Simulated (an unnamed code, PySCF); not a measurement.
System: C2H2Cl3 (charge 0, doublet). It need not be the lowest isomer of its formula. SMILES: Cl[CH]C(Cl)Cl
Geometry from a B3LYP-D3(BJ)/def2-TZVP (unnamed code) optimisation:
```
C
H 1 1.0837
C 1 1.4597 2 113.05
H 3 1.0787 1 121.88 2 -163.80
Cl 3 1.6994 4 117.22 1 164.12
Cl 1 1.7873 2 108.03 3 -122.14
Cl 1 1.8373 2 104.68 3 121.05
```
Charge 0, spin multiplicity 2.


Quantity: enthalpy of formation at 298 K (from the atomisation energy, B3LYP-D3(BJ)/def2-TZVP harmonic zero-point and thermal terms from the unnamed code, and the atoms' enthalpies of formation in the G2/97 table; no spin-orbit terms, and no core term in the frozen-core levels), in eV. Cores are frozen in the correlated levels unless marked. UHF or UKS for open shells. Spin-orbit coupling is left out. Non-relativistic. The coupled-cluster limit lacks core correlation, which all-electron functionals hold. Basis-set limits of correlation are two-point, X^-3; Hartree-Fock from the larger set. The bracket is a focal-point correction in the basis named.

| level | program | enthalpy of formation at 298 K (eV) | minus last row |
|---|---|---|---|
| HF/cc-pV(D+d)Z | unnamed code | 8.01 | 7.58 |
| PBE/def2-TZVPD | unnamed code | -0.69 | -1.12 |
| revPBE/def2-TZVPD | unnamed code | 0.49 | 0.06 |
| PBE0/6-31G* | unnamed code | 0.15 | -0.28 |
| PBE0-D4/def2-TZVP | unnamed code + dftd4 | -0.20 | -0.63 |
| BHLYP-D3(BJ)/def2-TZVPD | unnamed code + dftd3 | 1.41 | 0.98 |
| TPSSh-D4/def2-TZVPD | PySCF + dftd4 | 0.09 | -0.34 |
| r2SCAN0/def2-TZVPD | unnamed code | 0.50 | 0.07 |
| RPA@PBE/cc-pV(T+d)Z | unnamed code | 2.95 | 2.52 |
| MP2/STO-3G | unnamed code | 2.35 | 1.92 |
| MP2/cc-pV(D+d)Z | unnamed code | 1.87 | 1.44 |
| MP2/cc-pV(T+d)Z | unnamed code | 0.44 | 0.01 |
| SCS-MP2/cc-pV(D+d)Z | unnamed code | 2.42 | 1.99 |
| CCSD(T)/6-31G* | unnamed code | 2.62 | 2.19 |
| RI-MP2/CBS(cc-pV(T+d)Z,cc-pV(Q+d)Z)+[CCSD(T)-MP2]/cc-pV(T+d)Z | unnamed code | 0.43 | 0.00 |
